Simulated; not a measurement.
Mulliken charges of `NC=C=C(F)F` from B3LYP/def2-TZVPP (PBE0-D4/def2-TZVP geometry).

```tsv
atom	x (Å)	y (Å)	z (Å)	charge (e)
N1	-0.036	-1.446	1.062	-0.259
C2	0.602	-0.581	0.217	0.072
C3	0.094	0.495	-0.338	-0.239
C4	-0.333	1.584	-0.876	0.339
F5	-0.320	2.788	-0.318	-0.176
F6	-0.873	1.698	-2.082	-0.177
H7	0.345	-2.371	1.153	0.158
H8	-1.038	-1.385	1.121	0.162
H9	1.649	-0.827	0.044	0.120
```

**Question.** By hand: the dipole of these point charges (1 e Å = 4.8032 D).

**Answer.** Σ q r = (0.212, -0.738, 0.318) e Å, of length 0.831 e Å = 3.99 D.

**Question.** How does the dipole of the full density compare? (Estimate.)

**Answer.** Computed: (0.087, -0.749, 0.283) e Å, 3.87 D; the point charges give 1.03 times that, at 9° from its direction.

Point charges leave out the atoms' own dipoles, such as those of lone pairs, and Mulliken's split depends on the basis, so the close match here is no proof of good charges.

B3LYP here is the variant with VWN-RPA as its local correlation; programs differ in this.

Wall-clock times of runs on this molecule (9 atoms): PBE0-D4/def2-TZVPP single point, 2.1 s; PBE0-D4/def2-TZVP relaxation, 28 s. They ran on 4 threads of Arm Neoverse V1. The hosts were shared with other jobs. The program was a development build.
